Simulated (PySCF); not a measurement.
All of these have the formula C4H8S. The calculation used TDDFT CAM-B3LYP/def2-SVPD, vertical, gas phase, core orbitals frozen in the response in PySCF. Geometries: GFN2-xTB; one conformer of each isolated species. Triplets are in the Tamm–Dancoff approximation.

A. `CSC1CC1`
B. `CCC(C)=S`
C. `C1SC1(C)C`
D. `C/C=C/SC`

Lowest singlet levels (six at most, fewer where fewer were computed) with oscillator strengths:

1. 5.43 eV (f 0.001); 6.25 eV (f 0.033); 6.48 eV (f 0.012); 6.70 eV (f 0.029); 7.27 eV (f 0.006); 7.48 eV (f 0.011); T1 5.00 eV
2. 4.81 eV (f 0.000); 6.18 eV (f 0.032); 6.40 eV (f 0.019); 7.06 eV (f 0.061); 7.19 eV (f 0.000); 7.34 eV (f 0.062); T1 4.41 eV
3. 5.35 eV (f 0.000); 5.82 eV (f 0.007); 5.93 eV (f 0.334); 6.07 eV (f 0.011); 6.68 eV (f 0.000); 6.88 eV (f 0.015); T1 3.95 eV
4. 2.60 eV (f 0.000); 5.85 eV (f 0.246); 5.99 eV (f 0.057); 6.39 eV (f 0.000); 6.54 eV (f 0.009); 7.05 eV (f 0.001); T1 2.16 eV

**Question.** Which spectrum belongs to which structure?

**Answer.** 1 = A, 2 = C, 3 = D, 4 = B.
- A: S1 at 5.43 eV, HOMO→LUMO (62%), HOMO→LUMO+1 (13%), HOMO→LUMO+4 (9%); Löwdin shares by element: HOMO sulfur 68%, carbon 24% or more; LUMO sulfur 48%, hydrogen 14% or more, carbon 13% or more (atoms not listed hold the other 26%); HOMO -7.64 and LUMO 1.27 eV.
- B: S1 at 2.60 eV, HOMO→LUMO (99%); S1 has the pattern of n→π* at C=S; HOMO -7.61 and LUMO -0.75 eV.
- C: S1 at 4.81 eV, HOMO→LUMO (82%); Löwdin shares by element: HOMO sulfur 75%, carbon 15% or more; LUMO sulfur 50%, carbon 24% or more, hydrogen 5% or more (atoms not listed hold the other 20%); HOMO -7.77 and LUMO 1.02 eV; point group Cs, 2 of its 6 listed states under f = 0.0005.
- D: S1 at 5.35 eV, HOMO→LUMO (74%), HOMO→LUMO+1 (9%), HOMO→LUMO+8 (9%); Löwdin shares by element: HOMO sulfur 47%, carbon 42% or more; LUMO sulfur 41%, hydrogen 17% or more, carbon 15% or more (atoms not listed hold the other 27%); HOMO -7.21 and LUMO 1.23 eV; point group Cs, 2 of its 6 listed states under f = 0.0005.
A and D have S1 within 0.09 eV of each other; their strongest listed levels stand at 6.25 eV (f 0.033) and 5.93 eV (f 0.334).

Time and hardware: 4 timed runs behind this (TDDFT CAM-B3LYP/def2-SVPD; inputs of 13 atoms) needed 19 to 22 s of wall time each, on one thread (processor not recorded).
